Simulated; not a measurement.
Two structures of C2H4ClF, singlet, reached by relaxing down either side of one saddle point (PBE0-D4/def2-TZVP). Energies are electronic, without zero-point energy. Program: an electronic-structure code. Basis: def2-TZVPP and def2-QZVPP. Cores are frozen in the correlated methods. Extrapolation: Hartree–Fock as exp(−7.88 √X), correlation as X^−2.97. First:

Cl1  (-1.899, -0.253, 0.823)
C2  (-0.589, -0.057, -0.371)
F3  (-0.554, -1.169, -1.158)
H4  (-0.882, 0.786, -0.999)
C5  (0.735, 0.137, 0.305)
H6  (1.512, 0.241, -0.455)
H7  (0.715, 1.037, 0.920)
H8  (0.961, -0.722, 0.936)
(Å)

Second:

```json
{"atom": "Cl1", "x (Å)": "-1.3874", "y (Å)": "-1.1252", "z (Å)": "2.2484"}
{"atom": "C2", "x (Å)": "-0.1354", "y (Å)": "0.3227", "z (Å)": "-0.9760"}
{"atom": "F3", "x (Å)": "-0.3285", "y (Å)": "-0.6761", "z (Å)": "-1.8337"}
{"atom": "H4", "x (Å)": "-0.8840", "y (Å)": "1.1011", "z (Å)": "-1.0778"}
{"atom": "C5", "x (Å)": "0.8636", "y (Å)": "0.3266", "z (Å)": "-0.1124"}
{"atom": "H6", "x (Å)": "1.5827", "y (Å)": "-0.4820", "z (Å)": "-0.0751"}
{"atom": "H7", "x (Å)": "0.9829", "y (Å)": "1.1709", "z (Å)": "0.5527"}
{"atom": "H8", "x (Å)": "-0.6938", "y (Å)": "-0.6380", "z (Å)": "1.2741"}
```

**Question.** Which bonds change from the first to the second?

**Answer.** C₂H₄ClF (CC(F)Cl) → C₂H₃F (C=CF) + HCl; bonds formed: Cl1–H8; bonds broken: Cl1–C2, C5–H8.

**Question.** Give the saddle point's structure and its height above each. (To be estimated.)

**Answer.** Computed: 60.78 kcal/mol above the first and 40.53 kcal/mol above the second (CCSD(T) at an estimated basis limit (MP2 extrapolated from triple and quadruple zeta, plus CCSD(T) − MP2 in triple zeta)).
```xyz
8
angstrom
Cl -1.6048 -0.8595 1.3560
C -0.3276 0.1634 -0.6822
F -0.4581 -0.7597 -1.5710
H -1.1336 0.8879 -0.6765
C 0.7965 0.2007 0.1387
H 1.6159 -0.4593 -0.1224
H 1.0399 1.1713 0.5582
H 0.0716 -0.3448 0.9994
```

No T1 diagnostic of these runs exceeds 0.023.

For scale, one of the runs: CCSD(T)/def2-TZVPP, 191 basis functions, launched by `dft run in.yaml --threads 2 --pin off --events-out ev --progress --plain --max-ram 4352MiB`. Time: 91 s of wall clock on 2 CPU threads of an Arm Neoverse V1; the host was shared. Peak host memory: 2.2 GiB.
